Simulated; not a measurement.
**SiH3Cl (singlet): trial inputs and their diagnosis at distance Cl1–H2 along a hydrogen transfer = 1.450 Å**

2 inputs are run for SiH3Cl (singlet) as typed; the log has to tell whether the result can be used and what must change.

Program: an electronic-structure code, Gaussian basis. Level of theory: the settings change from run to run. These are calculated values, not measurements.

7 further runs of the same task are left out: 2 for a mislabelled method, 5 that didn't finish.

### 1 The geometry

The geometry derives from fragments relaxed apart (PBE0/def2-TZVP) and kept rigid, so it is no stationary point. A hydrogen atom is moved between rigid fragments.

5 atoms, charge 0, spin multiplicity 1.

Atoms are counted from 1 here; the program's logs count them from 0.

Bond lengths: Cl1–H2 1.450 Å, H2–Si3 1.669 Å, Si3–H4 1.526 Å, Si3–H5 1.526 Å. Angles: Cl1–H2–Si3 180.0°, H2–Si3–H4 113.7°, H2–Si3–H5 113.7°, H4–Si3–H5 91.2°.

### 2 Try 1

Contents of in.yaml:

```yaml
crystal:
  periodic: [false, false, false]
  atoms:
    - {symbol: Cl, position_ang: [-1.450998, 0.026478, 0.000000]}
    - {symbol: H, position_ang: [-0.000998, 0.026478, 0.000000]}
    - {symbol: Si, position_ang: [1.668002, 0.026478, 0.000000]}
    - {symbol: H, position_ang: [2.280182, -0.847806, 1.090012]}
    - {symbol: H, position_ang: [2.280182, -0.847806, -1.090012]}
basis:
  gaussian: {orbitals: def2-mTZVP}
correlation: {method: sc_nevpt2, electrons: outside_noble_gas, active_space: {window: {electrons: 2, orbitals: 2}, states: [{multiplicity: 1, weights: [0]}]}}
```

Run with:

```
dft run in.yaml --threads 1 --pin off --events-out ev --progress --plain --max-ram 2393MiB
```

Standard output:

```text
Error: set 0 asks for 1 states and needs as many positive weights; it has [0.0]
```

It took 0.03 s on 1 thread of Arm Neoverse V2, shared host.

What is wrong: The run was refused. The list of states asked for (weights, spin or count) can't be met. Cure: mend what the message names.

### 3 Try 2

Contents of in.yaml:

```yaml
crystal:
  periodic: [false, false, false]
  atoms:
    - {symbol: Cl, position_ang: [-1.450998, 0.026478, 0.000000]}
    - {symbol: H, position_ang: [-0.000998, 0.026478, 0.000000]}
    - {symbol: Si, position_ang: [1.668002, 0.026478, 0.000000]}
    - {symbol: H, position_ang: [2.280182, -0.847806, 1.090012]}
    - {symbol: H, position_ang: [2.280182, -0.847806, -1.090012]}
basis:
  gaussian: {orbitals: cc-pVDZ}
hamiltonian: {xc: pbe0}
correlation: {active_space: {window: {electrons: 2, orbitals: 2}}}
accuracy: high
```

Same command.

Standard output:

```text
Error: invalid value for `correlation.active_space`: it starts from restricted Hartree–Fock orbitals; set hamiltonian.xc: hf without magnetization.spin_polarized
```

Run time: 0.03 s. Hardware: 1 thread of Arm Neoverse V2, shared host.

Diagnosis: The run was refused. An active space is asked on a functional's orbitals. To mend it, start from Hartree-Fock.

### 4 Summary

```
try                   level    ended                                                               cause    time
  1  NEVPT2(2,2)/def2-mTZVP  refused  the list of states asked for (weights, spin or count) can't be met  0.03 s
  2     CASSCF(2,2)/cc-pVDZ  refused                 an active space is asked on a functional's orbitals  0.03 s
```

2 refused.
